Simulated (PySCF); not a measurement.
**One shape, several levels: H2CO (formaldehyde)**

Wanted: a comparison of 6 runs (B2PLYP/STO-3G, PBE0/STO-3G, wB97X-V/STO-3G, CCSDT/STO-3G, NEVPT2(12,10)/STO-3G, CISD/STO-3G) of H2CO (formaldehyde). 

The calculation is run with PySCF 2.14.0.

3 further runs of the same task are left out: 3 set aside as unsound or not needed.

### Step 1. The system as given

H2CO has 4 atoms, charge 0, and is taken as a singlet. As SMILES, `C=O`. The C1–H4 distance was set to 1.996 Å, away from the relaxed value. At this shape a bond of the SMILES string is far longer than usual.

Bond lengths: C1–O2 1.195 Å, C1–H3 1.109 Å. Angles: O2–C1–H3 122.0°.

### Step 2. A single-point energy at B2PLYP/STO-3G (run 1)

Contents of input.py:

```python
from pyscf import gto, dft, mp

mol = gto.M(
    atom='''
C    0.110401   0.877567   0.000060
O    0.805201   1.424167   0.804660
H   -0.431599   1.439467  -0.787140
H   -0.144300  -1.101900  -0.007500
''',
    basis='sto-3g',
    spin=0,
    max_memory=1860,
    verbose=4,
)

ks = dft.RKS(mol, xc='0.53*HF + 0.47*B88, 0.73*LYP')
ks.grids.level = 5
ks.conv_tol = 1e-10
ks.kernel()
if not ks.converged:
    ks = ks.newton().run(ks.mo_coeff, ks.mo_occ)

pt = mp.MP2(ks, frozen=2).run()
etot = ks.e_tot + 0.27 * pt.e_corr
print('PT2 part  %.8f' % (0.27 * pt.e_corr))
print('E = %.10f Eh' % etot)
```

The run is started by

```
$ OMP_NUM_THREADS=1 python input.py
```

Standard output:

```text
PySCF version 2.14.0

[... 72 lines left out ...]
converged SCF energy = -112.585735108254
[... 1 line left out ...]
******** <class 'pyscf.mp.mp2.RMP2'> ********
nocc = 6, nmo = 10
frozen orbitals 2
E(RMP2) = -112.824337462227  E_corr = -0.238602353973559
E(SCS-RMP2) = -112.836299257573  E_corr = -0.250564149319808
E_corr(same-spin) = -0.0412600101328418
E_corr(oppo-spin) = -0.197342343840717
PT2 part  -0.06442264
E = -112.6501577438 Eh
```

Run time: 1.5 s. Hardware: 1 thread of Arm Neoverse V2, shared host; peak memory 0.17 GiB.

### Step 3. The energy at PBE0/STO-3G (run 2)

Contents of input.py:

```python
from pyscf import gto, dft

mol = gto.M(
    atom='''
C      0.208628     1.658361     0.000113
O      1.521609     2.691286     1.520587
H     -0.815604     2.720198    -1.487479
H     -0.272687    -2.082289    -0.014173
''',
    unit='bohr',
    verbose=3,
    max_memory=1860,
    basis='sto-3g',
)

mf = dft.RKS(mol, xc='pbe0')
mf.grids.level = 5
mf.conv_tol = 1e-10
mf.kernel()
if not mf.converged:
    mf = mf.newton().run(mf.mo_coeff, mf.mo_occ)

etot = mf.e_tot
print('E(%s) = %.9f' % ('PBE0', etot))
```

The run is started by

```
$ OMP_NUM_THREADS=1 python input.py
```

Standard output:

```text
converged SCF energy = -112.695002084207
E(PBE0) = -112.695002084
```

It took 1.5 s on 1 thread of Arm Neoverse V2, shared host; peak memory 0.17 GiB.

Run 3 isn't shown in full; the table further down has it.

### Step 4. The energy at CCSDT/STO-3G (run 4)

Contents of input.py:

```python
from pyscf import gto, scf, cc

molecule = gto.Mole()
molecule.atom = '''
C    0.110401   0.877567   0.000060
O    0.805201   1.424167   0.804660
H   -0.431599   1.439467  -0.787140
H   -0.144300  -1.101900  -0.007500
'''
molecule.verbose = 3
molecule.spin = 0
molecule.basis = 'sto-3g'
molecule.max_memory = 1860
molecule.build()

mf = scf.RHF(molecule)
mf.conv_tol = 1e-10
mf.kernel()
if not mf.converged:
    mf = mf.newton().run(mf.mo_coeff, mf.mo_occ)

mycc = cc.CCSDT(mf, frozen=2)
mycc.kernel()
energy = mycc.e_tot
print('Final energy', energy)
```

The run is started by

```
$ OMP_NUM_THREADS=1 python input.py
```

Standard output:

```text
converged SCF energy = -112.149146306567
_make_eris_incore_RCCSDT

WARN: A large `blksize` is being used, which may cause large memory consumption
      for storing contraction intermediates. If memory is sufficient, consider using
      `pyscf.cc.rccsdt_highm.RCCSDT` instead.

WARN: A large `blksize_oovv` is being used, which may cause large memory consumption
      for storing contraction intermediates. If memory is sufficient, consider using
      `pyscf.cc.rccsdt_highm.RCCSDT` instead.

WARN: A large `blksize_oooo` is being used, which may cause large memory consumption
      for storing contraction intermediates. If memory is sufficient, consider using
      `pyscf.cc.rccsdt_highm.RCCSDT` instead.

RCCSDT converged
E(RCCSDT) = -112.3762951579237   E_corr = -0.2271488513562985
E_corr(same-spin) = -0.0240551873668773
E_corr(oppo-spin) = -0.203093663989421
Final energy -112.37629515792375
```

Run time: 0.73 s. Hardware: 1 thread of Arm Neoverse V2, shared host; peak memory 0.1 GiB.

Run 5 isn't shown in full; the table further down has it.

### Step 5. A single-point energy at CISD/STO-3G (run 6)

Contents of input.py:

```python
from pyscf import gto, scf, ci

system = gto.M(
    atom='C 0.110401 0.877567 0.000060; O 0.805201 1.424167 0.804660; H -0.431599 1.439467 -0.787140; H -0.144300 -1.101900 -0.007500',
    basis='sto-3g',
    verbose=4,
    max_memory=1860,
)

hf = scf.RHF(system)
hf.conv_tol = 1e-10
hf.kernel()
if not hf.converged:
    hf = hf.newton().run(hf.mo_coeff, hf.mo_occ)

cisd = ci.CISD(hf, frozen=2)
cisd.kernel()
energy = cisd.e_tot
print('E(%s) = %.9f' % ('CISD', energy))
```

The run is started by

```
$ OMP_NUM_THREADS=1 python input.py
```

Standard output:

```text
PySCF version 2.14.0

[... 58 lines left out ...]
converged SCF energy = -112.149146306567
[... 1 line left out ...]
******** <class 'pyscf.ci.cisd.RCISD'> ********
CISD nocc = 6, nmo = 10
frozen orbitals 2
max_cycle = 50
direct = 0
conv_tol = 1e-09
max_cycle = 50
max_space = 12
lindep = 0
nroots = 1
Init t2, MP2 energy = -0.169893938134047
RCISD converged
E(RCISD) = -112.3447327392387  E_corr = -0.1955864326712811
E(CISD) = -112.344732739
```

Run time: 0.54 s. Hardware: 1 thread of Arm Neoverse V2, shared host; peak memory 0.1 GiB.

### Step 6. All runs side by side

| run | level | frozen core orbitals | nlc grid | energy (Eh) | dipole moment (D) of the reference | HOMO energy (eV) | LUMO energy (eV) | wall time |
| --- | --- | --- | --- | --- | --- | --- | --- | --- |
| 1 | B2PLYP/STO-3G | 2 | – | -112.650158 | 1.29 | -5.29 | 2.68 | 1.5 s |
| 2 | PBE0/STO-3G | – | – | -112.695002 | 1.25 | -4.24 | 1.42 | 1.5 s |
| 3 | wB97X-V/STO-3G | – | 1 | -112.775654 | 1.24 | -6.41 | 3.68 | 9 s |
| 4 | CCSDT/STO-3G | 2 | – | -112.376295 | 1.38 | -6.96 | 5.12 | 0.73 s |
| 5 | NEVPT2(12,10)/STO-3G | – | – | -112.376977 | 1.38 | -6.96 | 5.12 | 22 s |
| 6 | CISD/STO-3G | 2 | – | -112.344733 | 1.38 | -6.96 | 5.12 | 0.54 s |

### Step 7. What came out

| quantity | value |
| --- | --- |
| run 6: total energy | -112.34473 Eh |
| run 6: dipole moment (Hartree–Fock density) | 1.38 D |
| run 6: HOMO energy (Hartree–Fock orbitals) | -6.96 eV |
| run 6: LUMO energy (Hartree–Fock orbitals) | 5.12 eV |
| run 6: HOMO–LUMO gap (Hartree–Fock orbitals) | 12.09 eV |
| run 6: correlation energy (2 core orbitals frozen) | -195.6 mEh |

Over runs 1, 2, 3 the dipole moment (its size) runs from 1.24 D (wB97X-V/STO-3G) to 1.29 D (B2PLYP/STO-3G). A double hybrid's value is that of its SCF part. Over runs 1, 2, 3 the HOMO–LUMO gap runs from 5.65 eV (PBE0/STO-3G) to 10.09 eV (wB97X-V/STO-3G). Totals of different functionals can't be ranked against each other. In runs 1, 2, 3, 4, 5, 6 the basis is minimal, so the values are rough. In runs 1, 2, 3, 6 a closed-shell determinant meets a far-stretched bond, which it describes badly. All runs together took 36 s, the longest 22 s.
